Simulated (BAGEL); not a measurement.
# HCl (hydrogen chloride): MRCI(8,5)/6-31G(d) (density fitting with qzvpp-jkfit, spherical functions)

Aim: the vertical ionisation energy of HCl (hydrogen chloride) at MRCI(8,5)/6-31G* (density fitting with qzvpp-jkfit, spherical functions), from 2 runs. 

Program for the calculation: BAGEL 1.2.2.

8 further runs of the same task are left out: 8 set aside as unsound or not needed.

## (1) The structure to begin with

HCl has 2 atoms, charge 0, and is taken as a singlet. SMILES: `Cl`. The coordinates come from a PBE0-D4/def2-TZVP relaxation.

Bond lengths: Cl1–H2 1.279 Å.

## (2) A single-point energy at MRCI(8,5)/6-31G(d) (density fitting with qzvpp-jkfit, spherical functions)

Contents of mrci.json:

```json
{ "bagel": [

{
  "title": "molecule",
  "basis": "6-31gs.json",
  "df_basis": "qzvpp-jkfit",
  "angstrom": true,
  "geometry": [
    { "atom": "Cl", "xyz": [       0.546000,      -0.178500,       0.280800 ] },
    { "atom": "H", "xyz": [      -0.546000,       0.178500,      -0.280800 ] }
  ]
},

{ "title": "hf", "charge": 0 },

{ "title": "casscf", "nstate": 1, "nact": 5, "nclosed": 5, "charge": 0, "maxiter": 200, "natocc": true },

{ "title": "print", "file": "orbitals.molden", "orbitals": true },

{ "title": "smith", "method": "mrci", "ncore": 5 }

]}
```

The basis set 6-31G* is read from a file made from the Basis Set Exchange's data (not shown).

Run with:

```sh
$ BAGEL_NUM_THREADS=1 BAGEL mrci.json > mrci.out
```

Log:

```text
* using 1 threads per process

  ===============================================================
  ===============================================================

  *** Geometry ***

  { "atom" : "Cl", "xyz" : [      1.031790,     -0.337316,      0.530635 ] },
  { "atom" : "H", "xyz" : [     -1.031790,      0.337316,     -0.530635 ] },

  Number of auxiliary basis functions:      146

  Since a DF basis is specified, we compute 2- and 3-index integrals:
    o Being stored without compression. Storage requirement is 0.000 GB

  Number of basis functions:       20
  Number of electrons      :       18

    * METHOD: MOLECULE                             0.01

  *** RHF ***

  === Nuclear Repulsion ===
     7.0347769498

      * DIIS with orbital gradients will be used.

  === RHF iteration (6-31gs.json) ===
      0       -460.03508506          0.02068104           0.00
      1       -460.05655496          0.00489729           0.00
      2       -460.05807816          0.00145318           0.00
      3       -460.05820370          0.00018348           0.00
      4       -460.05820594          0.00003357           0.00
      5       -460.05820602          0.00000665           0.00
      6       -460.05820602          0.00000132           0.00
      7       -460.05820602          0.00000011           0.00
      8       -460.05820602          0.00000002           0.00
      9       -460.05820602          0.00000000           0.00
    * SCF iteration converged.

    * Permanent dipole moment:
           (    0.507455,    -0.165899,     0.260977) a.u.

    * METHOD: HF                                   0.03

  ---------------------------
      CASSCF calculation
  ---------------------------

    * nstate   :      1
    * nclosed  :      5
    * nact     :      5
    * nvirt    :     10
  === CASSCF iteration (6-31gs.json) ===

    * Using the second-order algorithm

      0  0      -460.06529400     2.90e-03      0.00

      1  0      -460.07548278     1.64e-03      0.01

      2  0      -460.07634175     2.83e-04      0.01

      3  0      -460.07634891     2.41e-05      0.01

      4  0      -460.07634907     7.50e-06      0.01

      5  0      -460.07634910     3.97e-06      0.01

      6  0      -460.07634911     2.01e-06      0.01

      7  0      -460.07634911     9.98e-07      0.01

      8  0      -460.07634911     4.94e-07      0.01

      9  0      -460.07634911     2.45e-07      0.01

     10  0      -460.07634911     1.21e-07      0.01

     11  0      -460.07634911     5.99e-08      0.01

     12  0      -460.07634911     2.98e-08      0.01

     13  0      -460.07634911     1.47e-08      0.01

     14  0      -460.07634911     7.30e-09      0.01

    * Second-order optimization converged. *

     guess   0:   closed 1111.                open .....

  === FCI iteration ===

      0  0      -460.05788730     3.36e-02      0.00
      1  0      -460.07604876     3.84e-03      0.00
      2  0      -460.07633551     7.95e-04      0.00
      3  0      -460.07634905     6.83e-05      0.00
      4  0      -460.07634911     5.25e-06      0.00
      5  0      -460.07634911     3.92e-07      0.00
      6  0 *    -460.07634911     6.16e-15      0.00

     * ci vector, state   0, <S^2> = -0.0000
       2222.     0.9937467269
       222.2    -0.1084404484

    * METHOD: CASSCF                               0.10

    * METHOD: PRINT                                0.00

  === SMITH program ===

    * freezing 5 orbitals
    * XMS rotation is only appropriate for CASPT2, and will not be used with mrci

    * Approximate memory requirement for SMITH calulation per MPI process:
      o Storage requirement for T-amplitude, lambda, and residual is 0.00 GB
      o Storage requirement for MO integrals is 0.00 GB
    * Calculating and saving rdm4

    * Zeroth order energy : state  0       -5.3909400756

      ---- iteration ----

        0   0  -460.20120415     0.02214061      0.19
        1   0  -460.20312028     0.00422024      0.19
        2   0  -460.20318515     0.00076891      0.19
        3   0  -460.20318780     0.00018588      0.19
        4   0  -460.20318796     0.00004558      0.19
        5   0  -460.20318797     0.00000997      0.19
        6   0  -460.20318797     0.00000243      0.19
        7   0  -460.20318797     0.00000045      0.19

      -------------------

        0   0  -460.20919110     0.00000000      0.00

    * METHOD: SMITH                                1.57

  ===============================================================
```

It took 1.9 s on 1 thread of Arm Neoverse V2, shared host.

## (3) The doublet cation

Contents of calc.json:

```json
{ "bagel": [

{
  "title": "molecule",
  "basis": "6-31gs.json",
  "df_basis": "qzvpp-jkfit",
  "angstrom": true,
  "geometry": [
    { "atom": "Cl", "xyz": [    0.546000,   -0.178500,    0.280800 ] },
    { "atom": "H", "xyz": [   -0.546000,    0.178500,   -0.280800 ] }
  ]
},
{ "title": "hf", "charge": 2 },
{ "title": "casscf", "nstate": 1, "nact": 5, "nclosed": 5, "charge": 1, "nspin": 1, "maxiter": 200, "natocc": true },
{ "title": "print", "file": "orbitals.molden", "orbitals": true },
{ "title": "smith", "method": "mrci", "ncore": 5 }

]}
```

The basis set 6-31G* is read from a file made from the Basis Set Exchange's data (not shown).

Run with:

```sh
$ BAGEL_NUM_THREADS=1 BAGEL calc.json > calc.out
```

Log:

```text
* using 1 threads per process

  ===============================================================
  ===============================================================

  *** Geometry ***

  { "atom" : "Cl", "xyz" : [      1.031790,     -0.337316,      0.530635 ] },
  { "atom" : "H", "xyz" : [     -1.031790,      0.337316,     -0.530635 ] },

  Number of auxiliary basis functions:      146

  Since a DF basis is specified, we compute 2- and 3-index integrals:
    o Being stored without compression. Storage requirement is 0.000 GB

  Number of basis functions:       20
  Number of electrons      :       18

    * METHOD: MOLECULE                             0.02

  *** RHF ***

  === Nuclear Repulsion ===
     7.0347769498

      * DIIS with orbital gradients will be used.

  === RHF iteration (6-31gs.json) ===
      0       -458.62155403          0.03453090           0.00
      1       -458.72367909          0.00505272           0.00
      2       -458.72476746          0.00090119           0.00
      3       -458.72481909          0.00018975           0.00
      4       -458.72482133          0.00002326           0.00
      5       -458.72482136          0.00000280           0.00
      6       -458.72482137          0.00000033           0.00
      7       -458.72482137          0.00000002           0.00
      8       -458.72482137          0.00000000           0.00
    * SCF iteration converged.

    * Permanent dipole moment:
           (    0.702590,    -0.229693,     0.361332) a.u.

    * METHOD: HF                                   0.03

  ---------------------------
      CASSCF calculation
  ---------------------------

    * nstate   :      1
    * nclosed  :      5
    * nact     :      5
    * nvirt    :     10
  === CASSCF iteration (6-31gs.json) ===

    * Using the second-order algorithm

      0  0      -459.62320725     3.62e-02      0.00

      1  0      -459.64620928     2.69e-03      0.01

      2  0      -459.64683992     2.94e-04      0.01

      3  0      -459.64685211     8.08e-05      0.01

      4  0      -459.64685500     3.92e-05      0.01

      5  0      -459.64685597     2.27e-05      0.01

      6  0      -459.64685633     1.38e-05      0.01

      7  0      -459.64685646     8.43e-06      0.01

      8  0      -459.64685651     5.18e-06      0.01

      9  0      -459.64685653     3.19e-06      0.01

     10  0      -459.64685654     1.96e-06      0.01

     11  0      -459.64685654     1.21e-06      0.01

     12  0      -459.64685654     7.45e-07      0.01

     13  0      -459.64685654     4.58e-07      0.01

     14  0      -459.64685654     2.82e-07      0.01

     15  0      -459.64685654     1.74e-07      0.01

     16  0      -459.64685654     1.07e-07      0.01

     17  0      -459.64685654     6.60e-08      0.01

     18  0      -459.64685654     4.06e-08      0.01

     19  0      -459.64685654     2.50e-08      0.01

     20  0      -459.64685654     1.54e-08      0.01

     21  0      -459.64685654     9.51e-09      0.01

    * Second-order optimization converged. *

     guess   0:   closed 111..                open ...1.

  === FCI iteration ===

      0  0      -459.62720573     2.43e-02      0.00
      1  0      -459.64662956     2.41e-03      0.00
      2  0      -459.64684500     5.13e-04      0.00
      3  0      -459.64685647     4.15e-05      0.00
      4  0      -459.64685654     6.58e-06      0.00
      5  0      -459.64685654     8.32e-07      0.00
      6  0      -459.64685654     3.19e-08      0.00
      7  0      -459.64685654     2.77e-09      0.00
      8  0      -459.64685654     1.87e-10      0.00
      9  0 *    -459.64685654     5.41e-15      0.00

     * ci vector, state   0, <S^2> = 0.7500
       222a.    -0.9932344545
       22.a2    -0.0994450608

    * METHOD: CASSCF                               0.14

    * METHOD: PRINT                                0.00

  === SMITH program ===

    * freezing 5 orbitals
    * XMS rotation is only appropriate for CASPT2, and will not be used with mrci

    * Approximate memory requirement for SMITH calulation per MPI process:
      o Storage requirement for T-amplitude, lambda, and residual is 0.00 GB
      o Storage requirement for MO integrals is 0.00 GB
    * Calculating and saving rdm4

    * Zeroth order energy : state  0       -7.3493552074

      ---- iteration ----

        0   0  -459.75526124     0.01895266      0.20
        1   0  -459.75719238     0.00317093      0.20
        2   0  -459.75724690     0.00062886      0.20
        3   0  -459.75724918     0.00014613      0.20
        4   0  -459.75724930     0.00002990      0.19
        5   0  -459.75724931     0.00000558      0.20
        6   0  -459.75724931     0.00000117      0.20
        7   0  -459.75724931     0.00000022      0.19

      -------------------

        0   0  -459.76200546     0.00000000      0.00

    * METHOD: SMITH                                1.60

  ===============================================================
```

It took 1.9 s on 1 thread of Arm Neoverse V2, shared host.

## (4) What came out

Level: MRCI(8,5)/6-31G* (density fitting with qzvpp-jkfit, spherical functions), 5 core orbitals frozen.

| quantity | value |
| --- | --- |
| singlet HCl: total energy | -460.20319 Eh |
| doublet cation: total energy | -459.75725 Eh |
| vertical ionisation energy (to the doublet cation) | 12.135 eV |

The vertical ionisation energy comes to 12.13 eV (280 kcal/mol). With the Davidson correction the energy (singlet HCl) is -460.20919 Eh. With the Davidson correction the energy (doublet cation) is -459.76201 Eh.
